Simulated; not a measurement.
System: Se, charge 0, triplet.

Total energies in hartree. Radicals and triplets start from unrestricted determinants; spin-orbit coupling is neglected. Correlated methods leave the cores frozen (noble-gas shells, and filled d and f shells in the p block). No relativity.

```tsv
species	HF/aug-cc-pVTZ	CCSD(T)/aug-cc-pVTZ	HF/aug-cc-pVQZ	CCSD(T)/aug-cc-pVQZ	CCSDT(Q)/aug-cc-pVQZ
1: Se (triplet)	-2399.87256	-2399.99685	-2399.87507	-2400.00782	-2400.00860
2: Se- (doublet)	-2399.90869	-2400.06819	-2399.91112	-2400.08248	-2400.08354
```

Work out the electron affinity (Se- (doublet) against Se (triplet)) in eV: take Hartree-Fock from aug-cc-pVQZ, extrapolate the CCSD(T) correlation energy as X^-3 (X = 3, 4), and add CCSDT(Q) - CCSD(T) in aug-cc-pVQZ. 1 hartree = 27.211 eV.


Species 1: correlation (64·(-0.13275) - 27·(-0.12429))/37 = -0.13892; step -0.00078; E1 = -2399.87507 + (-0.13892) + (-0.00078) = -2400.01477
Species 2: correlation (64·(-0.17136) - 27·(-0.15950))/37 = -0.18001; step -0.00106; E2 = -2399.91112 + (-0.18001) + (-0.00106) = -2400.09219
+1·E1 -1·E2 = 0.07742 hartree = 2.11 eV. Measured: 2.02 eV (pymatgen's periodic table). The composite differs from it by +0.09 eV; core, relativistic and spin-orbit terms are not in it.
